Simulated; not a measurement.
## Nudged elastic band run: AlFH4

Input:

```yaml
crystal:
  periodic: [false, false, false]
  atoms:
    - { symbol: Al, position_ang: [0.007398, -0.027786, 0.036349] }
    - { symbol: H, position_ang: [0.013233, 0.219857, 1.661355] }
    - { symbol: H, position_ang: [1.394141, 0.146643, -0.714104] }
    - { symbol: H, position_ang: [-1.396827, 0.07734, -0.694133] }
    - { symbol: F, position_ang: [0.05872, -1.928353, 0.828608] }
    - { symbol: H, position_ang: [0.051136, -1.386201, 1.623924] }
basis:
  gaussian: { orbitals: def2-SVP }
hamiltonian:
  xc: pbe0
neb:
  order_check: false
  images: 7
  f_tol: 0.05
  max_iterations: 60
  final_atoms:
    - { symbol: Al, position_ang: [0.01786275, -0.54659796, -0.25564036] }
    - { symbol: H, position_ang: [0.01520773, 0.16247873, 1.91068407] }
    - { symbol: H, position_ang: [1.4034161, 0.16379198, -0.52790386] }
    - { symbol: H, position_ang: [-1.40437169, 0.09557886, -0.50746135] }
    - { symbol: F, position_ang: [0.06044618, -2.17388379, 0.14246349] }
    - { symbol: H, position_ang: [0.03523993, -0.59986783, 1.97985701] }
  initial_path:
    images:
      - { positions_ang: [[0.007398, -0.027786, 0.036349], [0.013233, 0.219857, 1.661355], [1.394141, 0.146643, -0.714104], [-1.396827, 0.07734, -0.694133], [0.05872, -1.928353, 0.828608], [0.051136, -1.386201, 1.623924]] }
      - { positions_ang: [[0.00472551, -0.01856389, 0.02975847], [0.0105498, 0.15746001, 1.72591207], [1.38193723, 0.11757603, -0.72903699], [-1.3867804, 0.06289178, -0.7120649], [0.06635387, -1.91864402, 0.77113816], [0.05101498, -1.29921992, 1.6562922]] }
      - { positions_ang: [[0.00205303, -0.00934177, 0.02316794], [0.0078666, 0.09506303, 1.79046915], [1.36973347, 0.08850906, -0.74396998], [-1.3767338, 0.04844356, -0.72999681], [0.07398774, -1.90893505, 0.71366831], [0.05089396, -1.21223883, 1.68866039]] }
      - { positions_ang: [[-0.00061946, -0.00011966, 0.01657742], [0.0051834, 0.03266604, 1.85502622], [1.3575297, 0.05944209, -0.75890298], [-1.3666872, 0.03399535, -0.74792871], [0.08162161, -1.89922607, 0.65619847], [0.05077294, -1.12525775, 1.72102859]] }
      - { positions_ang: [[-0.00329195, 0.00910246, 0.00998689], [0.0025002, -0.02973094, 1.91958329], [1.34532594, 0.03037512, -0.77383597], [-1.35664059, 0.01954713, -0.76586061], [0.08925548, -1.88951709, 0.59872862], [0.05065192, -1.03827667, 1.75339678]] }
      - { positions_ang: [[0.00199673, -0.12982265, -0.05641992], [0.00567708, 0.01832148, 1.91735849], [1.35984848, 0.06372933, -0.71235294], [-1.36857337, 0.03855506, -0.7012608], [0.08205316, -1.96060877, 0.48466234], [0.04679892, -0.92867446, 1.81001184]] }
      - { positions_ang: [[0.0072854, -0.26874775, -0.12282673], [0.00885397, 0.0663739, 1.91513368], [1.37437102, 0.09708355, -0.65086992], [-1.38050614, 0.05756299, -0.63666098], [0.07485083, -2.03170044, 0.37059606], [0.04294592, -0.81907225, 1.86662689]] }
      - { positions_ang: [[0.01257408, -0.40767285, -0.18923355], [0.01203085, 0.11442631, 1.91290888], [1.38889356, 0.13043776, -0.58938689], [-1.39243892, 0.07657092, -0.57206116], [0.06764851, -2.10279211, 0.25652977], [0.03909292, -0.70947004, 1.92324195]] }
      - { positions_ang: [[0.01786275, -0.54659796, -0.25564036], [0.01520773, 0.16247873, 1.91068407], [1.4034161, 0.16379198, -0.52790386], [-1.40437169, 0.09557886, -0.50746135], [0.06044618, -2.17388379, 0.14246349], [0.03523993, -0.59986783, 1.97985701]] }
```

Launched with:

```bash
$ dft run input.yaml --threads 1 --pin off --max-ram 2048MiB --backend cpu --events-out ev --progress --plain --runs-dir out
```

Output, in part (warnings, iteration lines, the closing report on the highest movable image, with atoms numbered from 0):

```
NEB end point (image 0): max|allowed force component| = 2.365e-2 eV/Å (the criterion of neb.relax_end_points is 1.000e-2)
NEB end point (image 8): max|allowed force component| = 2.557e-3 eV/Å (the criterion of neb.relax_end_points is 1.000e-2)
NEB iter   1: max|band force component| = 3.751e0 eV/Å  barrier→ = 0.6686 eV  barrier← = 1.8588 eV  Δτ_max = 0.2000 Å  (181 SCF iters)
NEB iter   2: max|band force component| = 3.029e0 eV/Å  barrier→ = 0.0476 eV  barrier← = 1.2378 eV  Δτ_max = 0.2000 Å  (165 SCF iters)
NEB iter   3: max|band force component| = 2.358e0 eV/Å  barrier→ = 0.0098 eV  barrier← = 1.2000 eV  Δτ_max = 0.1950 Å  (154 SCF iters)
NEB iter   4: max|band force component| = 2.170e0 eV/Å  barrier→ = 0.2199 eV  barrier← = 1.4101 eV  Δτ_max = 0.1513 Å  (160 SCF iters)
NEB iter   5: max|band force component| = 2.895e-1 eV/Å  barrier→ = 0.0101 eV  barrier← = 1.2003 eV  CI = image 1  Δτ_max = 0.0468 Å  (151 SCF iters)
NEB iter   6: max|band force component| = 2.063e-1 eV/Å  barrier→ = 0.0087 eV  barrier← = 1.1989 eV  CI = image 1  Δτ_max = 0.0195 Å  (138 SCF iters)
NEB iter   7: max|band force component| = 1.309e-1 eV/Å  barrier→ = 0.0087 eV  barrier← = 1.1989 eV  CI = image 1  Δτ_max = 0.0159 Å  (128 SCF iters)
NEB iter   8: max|band force component| = 5.550e-2 eV/Å  barrier→ = 0.0088 eV  barrier← = 1.1990 eV  CI = image 1  Δτ_max = 0.2000 Å  (135 SCF iters)
NEB iter   9: max|band force component| = 9.772e-1 eV/Å  barrier→ = 0.0088 eV  barrier← = 1.1990 eV  CI = image 1  Δτ_max = 0.1003 Å  (160 SCF iters)
NEB iter  10: max|band force component| = 2.018e-1 eV/Å  barrier→ = 0.0087 eV  barrier← = 1.1989 eV  CI = image 1  Δτ_max = 0.1135 Å  (146 SCF iters)
NEB iter  11: max|band force component| = 1.727e-1 eV/Å  barrier→ = 0.0087 eV  barrier← = 1.1990 eV  CI = image 1  Δτ_max = 0.0232 Å  (141 SCF iters)
NEB iter  12: max|band force component| = 8.264e-2 eV/Å  barrier→ = 0.0088 eV  barrier← = 1.1990 eV  CI = image 1  Δτ_max = 0.0062 Å  (136 SCF iters)
NEB iter  13: max|band force component| = 2.195e-2 eV/Å  barrier→ = 0.0088 eV  barrier← = 1.1990 eV  CI = image 1  Δτ_max = 0.0000 Å  (263 SCF iters)
Total energy: -9368.24389969 eV, -344.2766132900 hartree
Atom 0 at     0.009166    -0.115377     0.006102 Å, force    -0.000256     0.001942     0.000360 eV/Å
Atom 1 at     0.016884     0.078822     1.684971 Å, force     0.000526    -0.000325    -0.000642 eV/Å
Atom 2 at     1.405699     0.155121    -0.685240 Å, force     0.000113    -0.000343    -0.000167 eV/Å
Atom 3 at    -1.408768     0.088145    -0.664308 Å, force    -0.000144    -0.000427    -0.000323 eV/Å
Atom 4 at     0.058188    -1.913244     0.830114 Å, force     0.000340     0.002102     0.002548 eV/Å
Atom 5 at     0.046633    -1.191969     1.570359 Å, force    -0.000578    -0.002948    -0.001775 eV/Å
Dipole moment:     0.001775    -0.027029     0.144120 e Å
```

The forces met the threshold. A vibrational analysis at the climbing image gives one clearly imaginary mode, 389i cm⁻¹: a first-order saddle point. The orbitals stay closed-shell, which can raise the energy where a bond breaks towards radicals; this wasn't checked here.

Final band (atoms are numbered from 1 in the order of the input):

```csv
image,path coordinate (Å),energy (eV),Al1–H2 (Å),F5–H6 (Å),H2–H6 (Å)
0,0.00,0.000,1.64,0.96,1.61
1,0.27,0.009,1.69,1.03,1.28
2,0.45,-0.056,1.75,1.17,1.07
3,0.64,-0.354,1.82,1.36,0.91
4,0.83,-0.726,1.92,1.56,0.82
5,1.01,-0.982,2.05,1.76,0.78
6,1.20,-1.119,2.16,1.97,0.77
7,1.39,-1.177,2.24,2.20,0.77
8,1.57,-1.190,2.28,2.42,0.77
```

Time of the run: 53 s on 1 thread of Intel(R) Xeon(R) 6975P-C (Granite Rapids), with other jobs on the host, peak memory 0.11 GiB.
